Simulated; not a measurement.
Reaction (SMILES): C[CH]S → [S]CC

Wanted: isomerisation energy (electronic), in kcal/mol. Conventions: valence correlation only; six Cartesian d functions in 6-31G* and its kin unless marked 5d; non-relativistic; UHF or UKS for open shells; spin-orbit terms left out; dispersion terms only where a functional's name holds one. Basis-set limits of correlation are two-point, X^-3; Hartree-Fock from the larger set. The bracket is a focal-point correction in the basis named. Ab initio and DFT rows: single points at B3LYP-D3(BJ) geometries.

```csv
species,coefficient,"E at B3LYP/6-31G*, Eh","E at B3LYP/def2-TZVPD, Eh"
C[CH]S,-1,-477.35315,-477.42404
CC[S],+1,-477.37494,-477.43748
```

Coupled cluster is a level with limits of its own, used here on species with T1 under 0.025 (0.045 for open shells) and stable references: RI-MP2/CBS(cc-pV(T+d)Z,cc-pV(Q+d)Z)+[CCSD(T)-MP2]/cc-pV(T+d)Z. Value to compare with, RI-MP2/CBS(cc-pV(T+d)Z,cc-pV(Q+d)Z)+[CCSD(T)-MP2]/cc-pV(T+d)Z: -9.3 kcal/mol. 1 Eh = 627.5095 kcal/mol.

**Question.** Compute it at each level from the table, and compare with RI-MP2/CBS(cc-pV(T+d)Z,cc-pV(Q+d)Z)+[CCSD(T)-MP2]/cc-pV(T+d)Z.

**Answer.** 
- B3LYP/6-31G*: the sum of coefficient times E is -0.02179 Eh, or -13.67 kcal/mol. Result: -13.7 kcal/mol. Its difference against RI-MP2/CBS(cc-pV(T+d)Z,cc-pV(Q+d)Z)+[CCSD(T)-MP2]/cc-pV(T+d)Z is -4.4 kcal/mol.
- B3LYP/def2-TZVPD: the sum of coefficient times E is -0.01344 Eh, or -8.43 kcal/mol. Result: -8.4 kcal/mol. Its difference against RI-MP2/CBS(cc-pV(T+d)Z,cc-pV(Q+d)Z)+[CCSD(T)-MP2]/cc-pV(T+d)Z is 0.9 kcal/mol.
